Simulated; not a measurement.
Geometry (Å), basis def2-TZVPD:
```xyz
9

C      1.32388    -0.33985     0.00172
C      0.13350     0.54572    -0.00149
N     -1.30430    -0.04548    -0.00060
H      1.36721    -0.97231     0.90416
H      1.36822    -0.97748    -0.89703
H      0.12900     1.20415    -0.88342
H      0.12801     1.20920     0.87664
H     -1.30376    -0.68794     0.79374
H     -1.30287    -0.69249    -0.79124
```

Output of a run of the program:

```
WARN dft: RAYON_NUM_THREADS=4 ignored (pool sized by the plan → 4); use --threads N
Functional definition: BHLYP
integrals: 0.05 GiB planned
957 factors; their error is unknown
mean field: 0.67 GiB planned
mean field evaluation 1: about -3655.7319 eV, gradient 3.5e1 eV
mean field evaluation 2: about -3653.2956 eV, gradient 4.4e1 eV
mean field evaluation 4: about -3658.8949 eV, gradient 3.1e0 eV
mean field evaluation 8: about -3658.9172 eV, gradient 6.4e-2 eV
mean field evaluation 16: about -3658.9174 eV, gradient 8.3e-5 eV
mean field -3658.91740949 eV, -134.4627346953 hartree, gradient 9.5e-6 eV, S^2 0.000000; 0 other end points of the search recorded, 0 dependent functions left out
the calculation of the forces begins
reference -3658.91758757 eV, -134.4627412397 hartree; 13, 13 occupied and 152, 152 virtual orbitals, 957 factors
Total energy: -3658.91758757 eV, -134.4627412397 hartree
Atom 0 at     1.323875    -0.339851     0.001717 Å, force    -0.259163    -0.280481     0.000660 eV/Å
Atom 1 at     0.133501     0.545719    -0.001492 Å, force    -0.383255     0.285428    -0.001034 eV/Å
Atom 2 at    -1.304296    -0.045476    -0.000600 Å, force     0.702173    -0.572269     0.002036 eV/Å
Atom 3 at     1.367211    -0.972307     0.904158 Å, force     0.013896     0.150873    -0.227679 eV/Å
Atom 4 at     1.368220    -0.977478    -0.897029 Å, force     0.013642     0.152178     0.226825 eV/Å
Atom 5 at     0.129000     1.204149    -0.883425 Å, force     0.018578    -0.184994     0.253019 eV/Å
Atom 6 at     0.128015     1.209202     0.876640 Å, force     0.018861    -0.186444    -0.251932 eV/Å
Atom 7 at    -1.303758    -0.687943     0.793744 Å, force    -0.062180     0.316899    -0.333888 eV/Å
Atom 8 at    -1.302871    -0.692494    -0.791240 Å, force    -0.062552     0.318810     0.331993 eV/Å
Dipole moment:    -0.724749    -0.069640    -0.000206 e Å
```

Task: Write an input that produces this run.

Result: This is not unique; one that fits is 
Input:
```yaml
crystal:
  periodic: [false, false, false]
  atoms:
    - {symbol: C, position_ang: [1.32387517, -0.33985083, 0.00171701]}
    - {symbol: C, position_ang: [0.13350059, 0.54571857, -0.00149199]}
    - {symbol: N, position_ang: [-1.30429584, -0.04547649, -0.00059978]}
    - {symbol: H, position_ang: [1.36721107, -0.97230732, 0.90415822]}
    - {symbol: H, position_ang: [1.36821965, -0.97747849, -0.89702872]}
    - {symbol: H, position_ang: [0.12900011, 1.20414918, -0.88342468]}
    - {symbol: H, position_ang: [0.12801455, 1.20920228, 0.87663992]}
    - {symbol: H, position_ang: [-1.30375831, -0.68794311, 0.79374403]}
    - {symbol: H, position_ang: [-1.30287079, -0.69249357, -0.79124042]}
basis:
  gaussian:
    orbitals: def2-TZVPD
hamiltonian:
  xc: {name: BHLYP}
total_charge: -1
output: {forces: true}
```
